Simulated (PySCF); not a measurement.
Simulated outer-valence photoelectron spectrum of `O=C1CCO1` (β–propiolactone). Method: EOM-IP-CCSD/aug-cc-pVDZ in PySCF, restricted Hartree–Fock reference, frozen core, non-relativistic, gas phase, PBE0-D3(BJ)/def2-SVP geometry.

Each root has a Gaussian of 0.5 eV full width with its one-hole share as area; cross sections and vibrations are left out, and the highest printed point is 100.

```tsv
ionisation energy (eV)	intensity
10.0	1
10.2	12
10.4	40
10.6	59
10.8	44
11.0	46
11.2	59
11.4	37
11.6	10
11.8	1
12.0	0
12.2	1
12.4	8
12.6	33
12.8	58
13.0	42
13.2	12
13.4	3
13.6	14
13.8	51
14.0	93
14.2	100
14.4	86
14.6	71
14.8	39
15.0	10
15.2	1
15.4	0
15.6	0
15.8	1
16.0	9
16.2	36
16.4	57
16.6	38
16.8	11
17.0	9
17.2	34
17.4	58
17.6	41
17.8	12
18.0	1
```

**Question.** Where are the maxima, and how many lines lie under the curve?

**Answer.** 6 maxima, at 10.6, 11.2, 12.8, 14.1, 16.4 and 17.4 eV, from 8 lines. At this width some lines have no maximum of their own.

**Question.** List the lines with their holes.

**Answer.** 
```json
{"E (eV)": "10.58", "leading hole (HF orbital)": "HOMO", "area": "0.95", "Koopmans (eV)": "12.21"}
{"E (eV)": "11.20", "leading hole (HF orbital)": "HOMO-1", "area": "0.94", "Koopmans (eV)": "12.61"}
{"E (eV)": "12.82", "leading hole (HF orbital)": "HOMO-2", "area": "0.95", "Koopmans (eV)": "14.33"}
{"E (eV)": "13.97", "leading hole (HF orbital)": "HOMO-3", "area": "0.95", "Koopmans (eV)": "15.49"}
{"E (eV)": "14.22", "leading hole (HF orbital)": "HOMO-5", "area": "0.94", "Koopmans (eV)": "15.60"}
{"E (eV)": "14.60", "leading hole (HF orbital)": "HOMO-4", "area": "0.95", "Koopmans (eV)": "15.56"}
{"E (eV)": "16.41", "leading hole (HF orbital)": "HOMO-6", "area": "0.93", "Koopmans (eV)": "18.67"}
{"E (eV)": "17.42", "leading hole (HF orbital)": "HOMO-7", "area": "0.94", "Koopmans (eV)": "19.25"}
```

The widest gap, 1.81 eV, lies between 14.60 and 16.41 eV. Only orbitals with −ε under 21 eV, eight at most, were ionised, so the high end of the curve may lack lines.

On Arm Neoverse V1, one thread, on a shared host, this took 5.0 min and 2.8 GiB of memory at its peak.
